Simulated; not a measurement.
We look at the cohesive energy of Lu (hcp, P6₃/mmc) (energy to part it into free atoms). Reaction: Lu (hcp) → Lu (atom). The value is per atom of the solid.

Lu (hcp, P6₃/mmc), 2 atoms in the cell, k-point mesh 24×24×12 on the run's own vectors.
Lu is taken in the hexagonal space group P6₃/mmc (No. 194), the hcp (Mg type) structure, Pearson symbol hP2. Cell: a = b = 3.5064 Å, c = 5.4820 Å, α = β = 90.00°, γ = 120.00°. Lu on 2d has 12 Lu at 3.408–3.506 Å (anticuboctahedral). (Neighbours: up to the widest gap in distance over summed covalent radii, below 1.35, at either atom.)

An isolated Lu atom (doublet) in a box of 11 × 11 × 12 Å.

All numbers come from an electronic-structure code, plane waves with PAW, its PAW set soft_1, cutoff 420 eV. The structures are at rest with PBE. Neutral cells; Fermi-Dirac smearing of at most 0.10 eV in the solids, energies taken to zero width. A dispersion term (D3(BJ), or D4 for r2SCAN) was computed beside these levels and is taken off wherever the name lacks it. Space groups of crystals are read within 0.01 Å. Nuclei at rest; no vibrational terms. The runs are scalar-relativistic, without spin-orbit coupling.

### Question
What value does PBE give?

### Answer
4.17 eV/atom, for Lu (hcp) → Lu (atom).
